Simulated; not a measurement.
# NH₂Cl (triplet): inputs that go wrong at distance Cl1–H2 along a hydrogen transfer = 1.653 Å

2 inputs are run for NH₂Cl (triplet) as typed; the log has to tell whether the result can be used and what must change.

Computed with an electronic-structure code, Gaussian basis. Level: the settings change from run to run.

10 further runs of the same task are left out: 9 that didn't finish, 1 set aside as unsound or not needed.

**1. The geometry**

The geometry derives from fragments relaxed apart (PBE0/def2-TZVP) and kept rigid, so it is no stationary point. A hydrogen atom is moved between rigid fragments.

4 atoms, charge 0, spin multiplicity 3.

Atoms are counted from 1 here; the program's logs count them from 0.

Bond lengths: H2–N3 1.320 Å, N3–H4 1.040 Å. Angles: H2–N3–H4 105.0°.

Coordinates:

```xyz
4
charge 0, multiplicity 3
Cl   -1.96702    0.25106    0.00000
H    -0.31402    0.25106    0.00000
N     1.00598    0.25106    0.00000
H     1.27506   -0.75317    0.00000
```

**2. Attempt 1**

File in.yaml:

```yaml
crystal:
  periodic: [false, false, false]
  atoms:
    - {symbol: Cl, position_ang: [-1.967020, 0.251057, 0.000000]}
    - {symbol: H, position_ang: [-0.314020, 0.251057, 0.000000]}
    - {symbol: N, position_ang: [1.005980, 0.251057, 0.000000]}
    - {symbol: H, position_ang: [1.275061, -0.753170, 0.000000]}
basis:
  gaussian: {orbitals: cc-pVDZ}
magnetization: {spin_polarized: false, initial_magnetization: 2}
correlation: {method: sc_nevpt2, electrons: outside_noble_gas, active_space: {window: {electrons: 4, orbitals: 4}, places: [1, 2]}}
accuracy: high
scf: {lower_state_search: full}
```

Run with:

```bash
$ dft run in.yaml --threads 1 --pin off --events-out ev --progress --plain --max-ram 2393MiB
```

The program printed:

```text
Error: invalid value for `correlation.active_space`: name one of window, places and ras
```

Run time: 0.03 s. Hardware: 1 thread of Arm Neoverse V2, shared host.

Diagnosis: The run was refused. The active space is defined twice. To mend it, keep one definition.

**3. Attempt 2**

File in.yaml:

```yaml
crystal:
  periodic: [false, false, false]
  atoms:
    - {symbol: Cl, position_ang: [-1.967020, 0.251057, 0.000000]}
    - {symbol: H, position_ang: [-0.314020, 0.251057, 0.000000]}
    - {symbol: N, position_ang: [1.005980, 0.251057, 0.000000]}
    - {symbol: H, position_ang: [1.275061, -0.753170, 0.000000]}
basis:
  gaussian: {orbitals: STO-3G}
magnetization: {spin_polarized: false, initial_magnetization: 2}
correlation: {method: dmrg, electrons: all, diis_vectors: 1}
scf: {lower_state_search: off}
```

Launched as before.

The program printed:

```text
Error: YAML parse error: error: line 11 column 23: unknown variant `dmrg`, expected one of mp2, rpa, ccsd, ccsd_t, bccd, bccd_t, ccsdt, ccsdt_q, ccsdt_q_b, ccsdtq, fci, sc_nevpt2, fic_nevpt4_sd, fic_mrcisd_q, fic_mrcisd_q_relaxed
  --> <input>:11:23
   |
 9 |   gaussian: {orbitals: STO-3G}
10 | magnetization: {spin_polarized: false, initial_magnetization: 2}
11 | correlation: {method: dmrg, electrons: all, diis_vectors: 1}
   |                       ^ unknown variant `dmrg`, expected one of mp2, rpa, ccsd, ccsd_t, bccd, bccd_t, ccsdt, ccsdt_q, ccsdt_q_b, ccsdtq, fci, sc_nevpt2, fic_nevpt4_sd, fic_mrcisd_q, fic_mrcisd_q_relaxed
12 | scf: {lower_state_search: off}
   |
```

Run time: 0.03 s. Hardware: 1 thread of Arm Neoverse V2, shared host.

Diagnosis: The run was refused. The method's name isn't one that the program knows. To mend it, name one from the list in the message.

**4. Summary**

```csv
attempt,level,ended,cause,time
1,"NEVPT2(4,4)/cc-pVDZ",refused,the active space is defined twice,0.03 s
2,'dmrg'/STO-3G,refused,the method's name isn't one that the program knows,0.03 s
```

2 refused.
